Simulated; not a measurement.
The input, for the program:

```yaml
crystal:
  periodic: [false, false, false]
  atoms:
    - {symbol: Be, position_ang: [0.000783, -0.000618, 0.171301]}
    - {symbol: H, position_ang: [-0.000050, 0.373604, -1.475976]}
    - {symbol: H, position_ang: [0.047914, 0.042550, 1.433132]}
    - {symbol: H, position_ang: [-0.054863, -0.410629, -1.488787]}
basis:
  gaussian: {orbitals: pcseg-2}
total_charge: 1
magnetization: {spin_polarized: true, initial_magnetization: 0}
correlation: {method: ccsdt, electrons: outside_noble_gas}
output: {forces: true}
```

```sh
$ dft run in.yaml --threads 1 --pin off --events-out ev --progress --plain --max-ram 2393MiB
```

Log:

```
759 factors; integrals over basis functions are off by at most 2.3e-7 eV
mean field evaluation 1: about -435.3553 eV, gradient 6.7e0 eV
mean field evaluation 2: about -435.3688 eV, gradient 6.8e0 eV
mean field evaluation 4: about -435.9547 eV, gradient 2.7e-1 eV
mean field evaluation 8: about -435.9554 eV, gradient 3.2e-3 eV
mean field evaluation 16: about -435.9528 eV, gradient 4.5e-1 eV
mean field -435.95542562 eV, -16.0210663904 hartree, gradient 2.2e-6 eV, S^2 0.000000; 0 other end points of the search recorded, 0 dependent functions left out
1 core orbitals not correlated: weight in the atoms' cores, before any rotation towards them, 1.000 or more for the frozen orbitals, at most 0.000 for the correlated occupied ones
reference -435.95542562 eV, -16.0210663904 hartree; 2, 2 occupied and 54, 54 virtual orbitals, 759 factors
second order -1.66048653 eV of doubles, -0.00000000 eV of singles
cycle   1  -1.96285219 eV  change   -3.0e-1 eV  update   4.0e-2
cycle   2  -2.10492905 eV  change   -1.4e-1 eV  update   1.5e-2
cycle   3  -2.10684152 eV  change   -1.9e-3 eV  update   3.0e-3
cycle   4  -2.10767507 eV  change   -8.3e-4 eV  update   1.0e-3
cycle   5  -2.10751003 eV  change    1.7e-4 eV  update   3.5e-4
cycle   6  -2.10745784 eV  change    5.2e-5 eV  update   6.8e-5
cycle   7  -2.10748498 eV  change   -2.7e-5 eV  update   2.0e-5
cycle   8  -2.10749085 eV  change   -5.9e-6 eV  update   6.8e-6
cycle   9  -2.10748822 eV  change    2.6e-6 eV  update   2.5e-6
cycle  10  -2.10748786 eV  change    3.6e-7 eV  update   8.9e-7
cycle  11  -2.10748801 eV  change   -1.5e-7 eV  update   2.8e-7
the calculation of the forces begins
Total energy: -438.06291363 eV, -16.0985151462 hartree
Atom 0 at     0.000783    -0.000618     0.171301 Å, force    -0.023428    -0.038691    -0.979319 eV/Å
Atom 1 at    -0.000050     0.373604    -1.475976 Å, force    -0.026179    -0.359484     0.055313 eV/Å
Atom 2 at     0.047914     0.042550     1.433132 Å, force     0.022996     0.020845     0.772818 eV/Å
Atom 3 at    -0.054863    -0.410629    -1.488787 Å, force     0.026611     0.377330     0.151189 eV/Å
Dipole moment:    -0.024787    -0.026202    -0.611663 e Å
```

Forces (eV/Å):
```
Be  -0.023 -0.039 -0.979
H   -0.026 -0.359  0.055
H    0.023  0.021  0.773
H    0.027  0.377  0.151
```

Ran on 1 thread of AMD EPYC 7B13, shared host: 41 s wall, 0.73 GiB peak host memory.
